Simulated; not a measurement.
Relaxation of C$_{3}$H$_{4}$O$_{2}$ (9 atoms, charge 0, multiplicity 1), to a largest force component of 0.015 eV/Å in at most 40 steps.

Theory: RKS PBE-D4/def2-SVP.

```xyz
9
Properties=species:S:1:pos:R:3
O 0.675 0.212 1.861
C 1.024 -0.124 0.752
C 0.130 -0.230 -0.478
C -1.123 0.378 -0.287
O -2.167 -0.238 0.074
H 2.075 -0.425 0.617
H 0.076 -1.290 -0.701
H 0.708 0.292 -1.297
H -1.182 1.552 -0.272
```

**Question.** Where does it end, and by what steps?

**Answer.** The run converged. After 38 steps the energy has fallen by 0.428 eV; O1 moved furthest, 1.05 Å.

```
step  energy less start (eV)  largest force component (eV/Å)  accepted
   0                  0.0000                           5.979       yes
   2                 -0.3386                           0.689       yes
   4                 -0.3620                           0.692       yes
   6                 -0.4060                           0.282       yes
   8                 -0.4088                           0.089       yes
  10                 -0.4115                           0.054       yes
  12                 -0.4126                           0.025       yes
  14                 -0.4135                           0.019       yes
  16                 -0.4118                           0.311        no
  18                 -0.4155                           0.055       yes
  20                 -0.4156                           0.344        no
  22                 -0.4186                           0.063       yes
  24                 -0.4150                           0.469        no
  26                 -0.4229                           0.035       yes
  28                 -0.4183                           0.616        no
  30                 -0.4266                           0.106       yes
  32                 -0.4273                           0.030       yes
  34                 -0.4272                           0.177        no
  36                 -0.4281                           0.016       yes
  38                 -0.4282                           0.010       yes
```

```xyz
9
Properties=species:S:1:pos:R:3
O 1.177 0.987 1.367
C 1.113 -0.048 0.734
C 0.182 -0.232 -0.453
C -1.232 0.273 -0.170
O -2.235 -0.268 -0.577
H 1.740 -0.949 1.009
H 0.152 -1.271 -0.836
H 0.576 0.423 -1.265
H -1.257 1.211 0.460
```

Whether the end is a true minimum wasn't checked by a vibrational analysis.

Run time: 88 s on 1 thread of Arm Neoverse V2, with other jobs on the host, peak memory 0.11 GiB.
